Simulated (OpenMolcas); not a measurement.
# singlet HS+: a chain of runs

Aim: a single-point energy (UHF/pcseg-0), then a single-point energy (CASSCF(2,2)/pcseg-0), then the energy (CASPT2(2,2)/pcseg-0), then the energy (SC-NEVPT2(2,2)/pcseg-0), then a single-point energy (MRCI(2,2)/pcseg-0) of singlet HS+. 

Program for the calculation: OpenMolcas 26.06.

**1. The molecule**

The species is HS+ (2 atoms), meant as a singlet with charge +1. As SMILES of the parent species, `[SH]`. Geometry: relaxed at PBE0-D4/def2-TZVP. That shape belongs to the parent species and isn't relaxed for this state.

Bond lengths: S1–H2 1.346 Å.

**2. The energy at UHF/pcseg-0 (run 1)**

Input file step1.input:

```
&GATEWAY
  BasLib = $CurrDir
  Coord
  2
  angstrom
  S        0.574560      -0.187810       0.295460
  H       -0.574560       0.187810      -0.295460
  Basis = pcseg-0
  Group = NoSym

&SEWARD

&SCF
  UHF
  Charge = 1
  Scramble = 0.25
  PrOrbitals = 1 1
```

The basis set pcseg-0 is read from a file made from the Basis Set Exchange's data (not shown).

Command:

```
export MOLCAS_MEM=1860
pymolcas step1.input > step1.log
```

Log:

```text
--- Start Module: gateway ---
[...]
--- Stop Module: gateway /rc=_RC_ALL_IS_WELL_ ---
--- Start Module: seward ---
[...]
      Basis functions           15
--- Stop Module: seward /rc=_RC_ALL_IS_WELL_ ---
[...]
--- Start Module: scf ---
[...]
       Convergence after  16 Iterations
[...]
::    Total SCF energy                               -397.1956861825
[...]
      Total spin, S                                     0.6180387356
[...]
      Total electronic charge=   16.000000
      Total            charge=    1.000000
[...]
      Dipole Moment (debye):
      Origin of the operator (angstrom)=    0.5394   -0.1763    0.2774
                   X= -1.8657E+00               Y=  6.0984E-01               Z= -9.5939E-01           Total=  2.1847E+00
      Center of Charge (angstrom)
[...]
--- Stop Module: scf /rc=_RC_ALL_IS_WELL_ ---
[...]
```

It took 2.8 s on 1 thread of Arm Neoverse N1, shared host; peak memory 0.37 GiB.

**3. The energy at CASSCF(2,2)/pcseg-0 (run 2)**

Input file step2.inp:

```
&GATEWAY
 BasLib=$CurrDir
 Coord
 2
 angstrom
 S        0.574560      -0.187810       0.295460
 H       -0.574560       0.187810      -0.295460
 Basis=pcseg-0
 Group=NoSym

&SEWARD

&RASSCF
 FileOrb=$CurrDir/step1.UnaOrb
 Spin=1
 Nactel=2 0 0
 Inactive=7
 Ras2=2
 OrbListing=Nothing
```

The basis set pcseg-0 is read from a file made from the Basis Set Exchange's data (not shown).

Command:

```
export MOLCAS_MEM=1860
pymolcas step2.inp > step2.log
```

Log:

```text
--- Start Module: gateway ---
[...]
--- Stop Module: gateway /rc=_RC_ALL_IS_WELL_ ---
--- Start Module: seward ---
[...]
      Basis functions           15
--- Stop Module: seward /rc=_RC_ALL_IS_WELL_ ---
--- Start Module: rasscf ---
[...]
      Number of active orbitals                  2
[...]
      Spin quantum number                      0.0
[...]
      Active orbitals                            2
[...]
      Number of CSFs                             3
[...]
      Number of root(s) required                 1
[...]
      Convergence after  6 iterations
[...]
      printout of CI-coefficients larger than  0.05 for root  1
      energy=    -397.168083
      conf/sym  11     Coeff  Weight
             2  ud   1.00000 1.00000
      Natural orbitals and occupation numbers for root  1
      sym 1:   1.000000   1.000000
      ************************************************************************************************************************
      *                                                    Final results                                                     *
[...]
::    RASSCF root number  1 Total energy:   -397.16808308
[...]
      Total electronic charge=   16.000000
      Total            charge=    1.000000
[...]
      Dipole Moment (debye):
      Origin of the operator (angstrom)=    0.5394   -0.1763    0.2774
                   X= -1.8726E+00               Y=  6.1212E-01               Z= -9.6298E-01           Total=  2.1929E+00
      Center of Charge (angstrom)
[...]
--- Stop Module: rasscf /rc=_RC_ALL_IS_WELL_ ---
[...]
```

Wall time 2.4 s (1 thread of Arm Neoverse N1, shared host); peak memory 0.37 GiB.

**4. The energy at CASPT2(2,2)/pcseg-0 (run 3)**

Input file step3.input:

```
* HS CASPT2
>>> EXPORT MOLCAS_PRINT=2
&GATEWAY
BasLib=$CurrDir
Coord
2
angstrom
S        0.574560      -0.187810       0.295460
H       -0.574560       0.187810      -0.295460
Basis=pcseg-0
Group=NoSym
&SEWARD
&RASSCF
FileOrb=$CurrDir/step2.RasOrb
Spin=1
Nactel=2 0 0
Inactive=7
Ras2=2
OrbListing=Nothing
&CASPT2
Imaginary=0.1
Frozen=5
```

The basis set pcseg-0 is read from a file made from the Basis Set Exchange's data (not shown).

Command:

```
export MOLCAS_MEM=1860
pymolcas step3.input > step3.log
```

Log:

```text
--- Start Module: gateway ---
[...]
--- Stop Module: gateway /rc=_RC_ALL_IS_WELL_ ---
[...]
      Basis functions           15
[...]
--- Start Module: rasscf ---
[...]
      Number of active orbitals                  2
[...]
      Spin quantum number                      0.0
[...]
      Active orbitals                            2
[...]
      Number of CSFs                             3
[...]
      Number of root(s) required                 1
[...]
      Convergence after  4 iterations
[...]
      printout of CI-coefficients larger than  0.05 for root  1
      energy=    -397.168083
      conf/sym  11     Coeff  Weight
             2  ud   1.00000 1.00000
      Natural orbitals and occupation numbers for root  1
      sym 1:   1.000000   1.000000
      ************************************************************************************************************************
      *                                                    Final results                                                     *
[...]
::    RASSCF root number  1 Total energy:   -397.16808308
[...]
      Total electronic charge=   16.000000
      Total            charge=    1.000000
[...]
      Dipole Moment (debye):
      Origin of the operator (angstrom)=    0.5394   -0.1763    0.2774
                   X= -1.8727E+00               Y=  6.1213E-01               Z= -9.6299E-01           Total=  2.1929E+00
      Center of Charge (angstrom)
[...]
--- Stop Module: rasscf /rc=_RC_ALL_IS_WELL_ ---
--- Start Module: caspt2 ---
[...]
 ###    WARNING: User changed nr of frozen orbitals.                         ###
 ###############################################################################
[...]
      E2 (Variational):          -0.0325721174
      Total energy:            -397.2006551969
[...]
      Reference weight:           0.98713
[...]
::    CASPT2 Root  1     Total energy:   -397.20065520
[...]
--- Stop Module: caspt2 /rc=_RC_ALL_IS_WELL_ ---
[...]
```

Wall time 2.5 s (1 thread of Arm Neoverse N1, shared host); peak memory 0.37 GiB.

**5. A single-point energy at SC-NEVPT2(2,2)/pcseg-0 (run 4)**

Input file step4.input:

```
&gateway
  baslib=$CurrDir
  coord
  2
  angstrom
  S        0.574560      -0.187810       0.295460
  H       -0.574560       0.187810      -0.295460
  basis=pcseg-0
  group=NoSym

&seward

&rasscf
  fileorb=$CurrDir/step2.RasOrb
  spin=1
  nactel=2 0 0
  inactive=7
  ras2=2
  orblisting=Nothing

&caspt2
  sc-nevpt2
  frozen=5
```

The basis set pcseg-0 is read from a file made from the Basis Set Exchange's data (not shown).

Command:

```
export MOLCAS_MEM=1860
pymolcas step4.input > step4.log
```

Log:

```text
--- Start Module: gateway ---
[...]
--- Stop Module: gateway /rc=_RC_ALL_IS_WELL_ ---
[...]
      Basis functions           15
[...]
--- Start Module: rasscf ---
[...]
      Number of active orbitals                  2
[...]
      Spin quantum number                      0.0
[...]
      Active orbitals                            2
[...]
      Number of CSFs                             3
[...]
      Number of root(s) required                 1
[...]
      Convergence after  4 iterations
[...]
      printout of CI-coefficients larger than  0.05 for root  1
      energy=    -397.168083
      conf/sym  11     Coeff  Weight
             2  ud   1.00000 1.00000
      Natural orbitals and occupation numbers for root  1
      sym 1:   1.000000   1.000000
      ************************************************************************************************************************
      *                                                    Final results                                                     *
[...]
::    RASSCF root number  1 Total energy:   -397.16808308
[...]
      Total electronic charge=   16.000000
      Total            charge=    1.000000
[...]
      Dipole Moment (debye):
      Origin of the operator (angstrom)=    0.5394   -0.1763    0.2774
                   X= -1.8727E+00               Y=  6.1213E-01               Z= -9.6299E-01           Total=  2.1929E+00
      Center of Charge (angstrom)
[...]
--- Stop Module: rasscf /rc=_RC_ALL_IS_WELL_ ---
--- Start Module: caspt2 ---
[...]
 ###    WARNING: User changed nr of frozen orbitals.                         ###
 ###############################################################################
[...]
      E2 (Variational):          -0.0317772448
[...]
      E2 (Variational):          -0.0317772448
      Total energy:            -397.1998603243
[...]
      Reference weight:           0.98763
[...]
::    SC-NEVPT2 Root  1     Total energy:   -397.19986032
[...]
--- Stop Module: caspt2 /rc=_RC_ALL_IS_WELL_ ---
[...]
```

Wall time 2.5 s (1 thread of Arm Neoverse N1, shared host); peak memory 0.37 GiB.

**6. The energy at MRCI(2,2)/pcseg-0 (run 5)**

Input file step5.input:

```
* HS MRCI
>>> EXPORT MOLCAS_PRINT=2

&GATEWAY
  BasLib=$CurrDir
  Coord
  2
  angstrom
  S        0.574560      -0.187810       0.295460
  H       -0.574560       0.187810      -0.295460
  Basis=pcseg-0
  Group=NoSym

&SEWARD

&RASSCF
  FileOrb=$CurrDir/step2.RasOrb
  Spin=1
  Nactel=2 0 0
  Inactive=7
  Ras2=2
  OrbListing=Nothing

&MOTRA
  LumOrb
  Frozen=5

&GUGA
  Electrons=6
  Spin=1
  Inactive=2
  Active=2
  CIAll=1

&MRCI
  SDCI
```

The basis set pcseg-0 is read from a file made from the Basis Set Exchange's data (not shown).

Command:

```
export MOLCAS_MEM=1860
pymolcas step5.input > step5.log
```

Log:

```text
--- Start Module: gateway ---
[...]
--- Stop Module: gateway /rc=_RC_ALL_IS_WELL_ ---
[...]
      Basis functions           15
[...]
      Number of active orbitals                  2
[...]
      Spin quantum number                      0.0
[...]
      Active orbitals                            2
[...]
      Number of CSFs                             3
[...]
      Number of root(s) required                 1
[...]
      Convergence after  4 iterations
[...]
      printout of CI-coefficients larger than  0.05 for root  1
      energy=    -397.168083
      conf/sym  11     Coeff  Weight
             2  ud   1.00000 1.00000
      Natural orbitals and occupation numbers for root  1
      sym 1:   1.000000   1.000000
      ************************************************************************************************************************
      *                                                    Final results                                                     *
[...]
::    RASSCF root number  1 Total energy:   -397.16808308
[...]
      Dipole Moment (debye):
      Origin of the operator (angstrom)=    0.5394   -0.1763    0.2774
                   X= -1.8727E+00               Y=  6.1213E-01               Z= -9.6299E-01           Total=  2.1929E+00
      Center of Charge (angstrom)
[...]
      *** WARNING: Default frozen orbitals is overwritten by user input.
      *** Default values:   5
[...]
--- Start Module: guga ---
[...]
--- Stop Module: guga /rc=_RC_ALL_IS_WELL_ ---
--- Start Module: mrci ---
[...]
       (But an ACPF correction will be computed)
       USE THE DEFAULT ACPF G-VALUE GFAC=  0.33333333333333331
[...]
                      CI ENERGY:  -397.20921248
[...]
                ACPF CORRECTION:    -0.00061350
[...]
      Total electronic charge=   16.000000
      Total            charge=    1.000000
[...]
     ACPF CORRECTION:     -0.00061350
[...]
  CI State   1     Total energy:   -397.20921248     QDav:     -0.00092717     QACPF:     -0.00061350
[...]
--- Stop Module: mrci /rc=_RC_ALL_IS_WELL_ ---
[...]
```

Run time: 2.6 s. Hardware: 1 thread of Arm Neoverse N1, shared host; peak memory 0.37 GiB.

**7. Outcome**

| quantity | value |
| --- | --- |
| run 1, UHF/pcseg-0: total energy | -397.19569 Eh |
| run 1, UHF/pcseg-0: HOMO energy | -22.07 eV |
| run 1, UHF/pcseg-0: LUMO energy | -9.47 eV |
| run 1, UHF/pcseg-0: HOMO–LUMO gap | 12.60 eV |
| run 1, UHF/pcseg-0: ⟨S²⟩ | 1.000 |
| run 2, CASSCF(2,2)/pcseg-0: total energy | -397.16808 Eh |
| run 3, CASPT2(2,2)/pcseg-0: total energy | -397.20066 Eh |
| run 4, SC-NEVPT2(2,2)/pcseg-0: total energy | -397.19986 Eh |
| run 5, MRCI(2,2)/pcseg-0: total energy | -397.20921 Eh |

**Reading.** ⟨S²⟩ (run 1, UHF/pcseg-0) is 1.00 where a pure singlet has 0.00: the reference is spin-contaminated.
